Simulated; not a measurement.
C4H4O can be A, `C#COC=C`, or B, `C=C1C=C1O`.

Computed with an electronic-structure code on PBE0-D4/def2-TZVP structures; ΔE is electronic, products minus reactants. CCSD(T)/CBS adds triple-zeta CCSD(T) − MP2 to the extrapolated MP2 energy (def2 sets, frozen cores). DFT in def2-TZVPP. B3LYP here is the variant with VWN-RPA as its local correlation; programs differ in this. One conformer a species, not always the lowest.

A:

```xyz
9

C    -2.2385   -0.1096    0.2723
C    -1.2583   -0.3049   -0.3877
O    -0.2308   -0.5372   -1.1412
C     1.0221   -0.1933   -0.6655
C     1.2740    0.3592    0.5050
H    -3.1151    0.0588    0.8490
H     1.7632   -0.4508   -1.4090
H     2.2977    0.5837    0.7682
H     0.4857    0.5941    1.2089
```

B:

```xyz
9

C    -1.614   -0.111    0.299
C    -0.309    0.134    0.242
C     0.897    0.791    0.698
C     0.985   -0.043   -0.313
O     1.767   -0.619   -1.203
H    -2.079   -0.800   -0.394
H    -2.239    0.373    1.037
H     1.356    1.478    1.388
H     1.237   -1.204   -1.755
```

Question: Which isomer does CCSD(T)/CBS put lower? Give the gap. (Estimate.)

Answer: the program gave: A, by 0.6 kcal/mol.

Question: Give E(B) − E(A) in kcal/mol with B3LYP, ωB97M-V, CCSD(T)/def2-TZVPP, B3LYP-D4, PBE0-D4, r2SCAN-D4, MP2/def2-TZVPP. (An estimate is asked.)

Answer: the program gave: B3LYP -0.5, ωB97M-V -1.8, CCSD(T)/def2-TZVPP 1.0, B3LYP-D4 -0.5, PBE0-D4 -7.3, r2SCAN-D4 -5.3, MP2/def2-TZVPP -0.6. The order is the other way round with B3LYP, ωB97M-V, B3LYP-D4, PBE0-D4, r2SCAN-D4, MP2/def2-TZVPP.

Largest T1 diagnostic: 0.013.

In def2-TZVPP, CCSD(T) changes the Hartree–Fock value by −1.1 kcal/mol (the triples alone add −0.1 kcal/mol) and MP2 changes it by −2.8 kcal/mol. From PBE to PBE0 (25 % exact exchange), in def2-TZVPP and without D4, E(B) − E(A) moves by −0.9 kcal/mol.

Wall times of runs on species here (9 atoms): PBE0-D4/def2-TZVPP single point (2 runs), 2.4 to 2.7 s each; B3LYP-D4/def2-TZVPP single point (2 runs), 3.9 to 4.3 s each; B97M-V/def2-TZVPP single point, 8.5 s; wB97M-V/def2-TZVPP single point (2 runs), 10 to 11 s each; CCSD(T)/def2-TZVPP single point (2 runs), 77 to 92 s each; PBE0-D4/def2-TZVP vibrational analysis, 1.9 min. They ran on 2 threads of Arm Neoverse V2 (where recorded). Some hosts were shared, so the times are rough. The program was a development build.
